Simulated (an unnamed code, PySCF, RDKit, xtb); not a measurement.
# CH2F2S: from the formula to a structure

Task: start from the formula CH2F2S, draw up candidate structures, narrow them down in stages, and characterise the one that lies lowest at 200 K.

Plan: many cheap relaxations first (GFN2-xTB), then density-functional screening, relaxation at BLYP-D3(BJ)/def2-SVP, vibrations and a final energy. The numbers are computed, not measured.

7 further runs of the same task are left out: 7 set aside as unsound or not needed.

### Step 1. Candidates

A program enumerates the bonding patterns with one Lewis structure each (two rings at most, one unusual centre or charged pair), with their diastereomers. O–O, O–halogen and N–halogen bonds and N–N–N chains are not drawn. That gives 6 candidates.

```
label      SMILES     spin
 c043  C#[SH](F)F  singlet
 c319        FCSF  singlet
 c419      FC(F)S  singlet
 c823  F/C=[SH]\F  singlet
 c873  F/C=[SH]/F  singlet
 c888     C=S(F)F  singlet
```

Candidates are built by distance geometry, with a force field where one applies, in up to four conformers (letters a to d). 6 starts with atoms placed at random are added, to find patterns that the rules miss.

**Question.** With final energies at CCSD(T)/def2-TZVPP, which structure will this search put lowest in free energy, and by what margin?

| quantity | value |
| --- | --- |
| lowest structure found | FC(F)S, singlet, C1 |
| next finalist | FCSF, singlet, 20.8 kcal/mol higher in G |
| share at equilibrium, among the finalists | 100.0 % |
| harmonic wavenumbers, lowest and highest (BLYP-D3(BJ)/def2-SVP) | 183 and 2979 cm⁻¹ |
| rotational constants, same geometry | 0.3172, 0.1522, 0.1099 cm⁻¹ |
| dipole moment (PBE0/def2-TZVPD) | 2.04 D |
| HOMO energy (PBE0/def2-TZVPD) | -7.89 eV |
| LUMO energy (PBE0/def2-TZVPD) | -0.55 eV |
| HOMO–LUMO gap (PBE0/def2-TZVPD) | 7.34 eV |
| lowest excitation (TD-B3LYP/def2-SVPD) | 5.52 eV (f = 0.004) |
| strongest of the states computed, same level | 8.76 eV (f = 0.079) |
| lowest triplet excitation, same level, Tamm-Dancoff | 5.01 eV |
| vertical ionisation energy | 10.39 eV |
| vertical electron affinity | -0.87 eV (unbound: the value depends on the basis) |
| vertical triplet less singlet | +4.95 eV |

`FC(F)S` comes out lowest. Among the finalists first place is clear (20.8 kcal/mol); structures outside the list aren't covered. GFN2-xTB, HF/STO-3G, r2SCAN-D4/def2-SVP, BLYP-D3(BJ)/def2-SVP, HF/def2-TZVPP and MP2/def2-TZVPP already put its bonding pattern lowest among the structures in one piece. Lowest found is not proven lowest: the search is finite, and each finalist counts with one conformer. Patterns outside the rules of the enumeration were met only by chance. The lowest isomer need not be the one that is made and kept in a bottle, which depends on barriers.
